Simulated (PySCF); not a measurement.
Predicted microwave data (PBE0-D3(BJ)/def2-SVP geometry optimisation, gas phase (PySCF 2.14.0)) for one isomer of C2H2Cl4:

| Quantity | Value |
| --- | --- |
| Rotational constants | A = 1784, B = 1141, C = 957.6 MHz |
| Dipole components | \|μa\| = 0.00 D, \|μb\| = 0.00 D, \|μc\| = 1.80 D |
| Inertial defect | -198.38 u·Å² |
| κ | -0.56 |

Question: Which structure is it? (One computed conformer of each.)
A. 1,1,1,2-tetrachloroethane (`ClCC(Cl)(Cl)Cl`)
B. `[Cl:1][CH:2]([Cl:3])[CH:4]([Cl:5])[Cl:6]` with Cl1–C2–C4–Cl5 -66°

Answer: B. It is ClC(Cl)C(Cl)Cl, an asymmetric top, point group C2. The candidates at the same level (rigid rotor, commonest isotopes):

```json
{"SMILES": "ClCC(Cl)(Cl)Cl", "A (MHz)": "1868", "B (MHz)": "1103", "C (MHz)": "1042", "μa (D)": "0.25", "μb (D)": "0.00", "μc (D)": "1.43", "Δ (u·Å²)": "-243.68", "point group": "Cs", "rotor": "asymmetric top"}
{"SMILES": "ClC(Cl)C(Cl)Cl", "A (MHz)": "1784", "B (MHz)": "1141", "C (MHz)": "957.6", "μa (D)": "0.00", "μb (D)": "0.00", "μc (D)": "1.80", "Δ (u·Å²)": "-198.38", "point group": "C2", "rotor": "asymmetric top"}
```

`ClCC(Cl)(Cl)Cl` has C 9 % too high. In the right answer the symmetry axis of this C2 structure is c, so μa and μb vanish by symmetry. No structure here is proved a minimum.

Time and hardware: of two timed runs behind this (PBE0-D3(BJ)/def2-SVP geometry optimisation; inputs of 8 atoms), the shorter took 21 s of wall time and the longer 26 s, on one thread (processor not recorded).
